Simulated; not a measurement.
Input file:

```yaml
crystal:
  periodic: [false, false, false]
  atoms:
    - {symbol: Li, position_ang: [0.300000, 0.000000, 2.936000]}
    - {symbol: Be, position_ang: [0.000000, 0.000000, 2.936000]}
basis:
  gaussian: {orbitals: def2-TZVP}
total_charge: -1
magnetization: {spin_polarized: false, initial_magnetization: 2}
correlation: {active_space: {window: {electrons: 4, orbitals: 5}, fixed_orbitals: true, states: [{multiplicity: 3, weights: [1, 1]}]}}
```

```sh
$ dft run in.yaml --threads 1 --pin off --events-out ev --progress --plain --max-ram 2393MiB
```

(1) How does this run end?

Answers

(1) Converged. The input was made wrong on purpose (atoms on top of each other), so the run isn't a sound calculation of what was asked.
```
481 factors; integrals over basis functions are off by at most 1.1e-7 eV
mean field evaluation 1: about -408.3715 eV, gradient 2.2e1 eV
mean field evaluation 2: about -408.3824 eV, gradient 2.2e1 eV
mean field evaluation 4: about -408.7334 eV, gradient 3.6e-1 eV
mean field evaluation 8: about -408.7338 eV, gradient 1.7e-4 eV
mean field evaluation 16: about -408.5232 eV, gradient 2.1e0 eV
a density is far from that of the atoms, so the factors are made again for it
489 factors; integrals over basis functions are off by at most 1.1e-7 eV
mean field evaluation 32: about -407.3845 eV, gradient 6.6e0 eV
mean field -408.73376949 eV, -15.0206889789 hartree, gradient 1.2e-6 eV, S^2 2.000000; 3 other end points of the search recorded, 0 dependent functions left out
reference -408.73376949 eV, -15.0206889789 hartree; 5, 3 occupied and 28, 30 virtual orbitals, 489 factors
state -408.82939302 eV, -15.0242030792 hartree
state -406.47249787 eV, -14.9375887798 hartree
Total energy: -407.65094545 eV, -14.9808959295 hartree
```
The total printed last is the weighted mean of the 2 states, 1.178 eV above the lowest of them, and is no single state's energy.

Time and hardware: a run of the calculation behind this (2 atoms in its input) needed 0.42 s of wall time on one thread of Arm Neoverse N1. The host was shared, so the time is rough. The program was a development build.
